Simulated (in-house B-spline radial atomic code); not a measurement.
## Functionals against NIST's ionisation energies down a group: F to At

Ionisation energies as differences of self-consistent total energies from an all-electron radial atomic-structure program (B-spline basis): all electrons, radial basis limit, scalar-relativistic (one-electron X2C), spin-polarised at highest spin, spherical densities; exact exchange is averaged over the determinants of each configuration. No spin-orbit coupling, Breit or QED terms. NIST's values run from ground level to ground level, so in open shells the differences also hold multiplet and fine-structure energies that spherical high-spin averages miss. For p electrons of heavy elements the spin-orbit part alone reaches an electronvolt or more. Columns give computed minus NIST, in eV; a star marks a semi-empirical value. Species are left out where the tabulated value is theory, is uncertain by more than 0.12 eV, or (13 ions, such as In⁴⁺, Te⁴⁺ and Bi⁴⁺) lies off its series for all methods alike, which flatters the means a little.

```tsv
species	shell	NIST (eV)	PBE	PBEsol	SCAN	PBE0	r2SCAN0
F	2p	17.42	+0.41	+0.32	+0.32	+0.15	+0.09
Cl	3p	12.97	+0.08	+0.05	+0.15	+0.04	+0.06
Br	4p	11.81	+0.04	+0.05	+0.16	+0.03	+0.12
I	5p	10.45	+0.11	+0.14	+0.20	+0.12	+0.19
At	6p	9.32	+0.67	+0.71	+0.69	+0.68	+0.73
```

(1) How do the methods rank, and which species is hardest?

Results:

(1) Mean absolute (signed) differences: PBE0 0.20 (+0.20) eV; r2SCAN0 0.24 (+0.24) eV; PBEsol 0.25 (+0.25) eV; PBE 0.26 (+0.26) eV; SCAN 0.30 (+0.30) eV. For At, which loses a 6p electron, the nearest method is off by +0.67 eV, the largest such miss.

Cost: 25 timed runs behind this needed 0.19 to 1.6 s of wall time each (median 0.47 s), on one thread (processor not recorded).
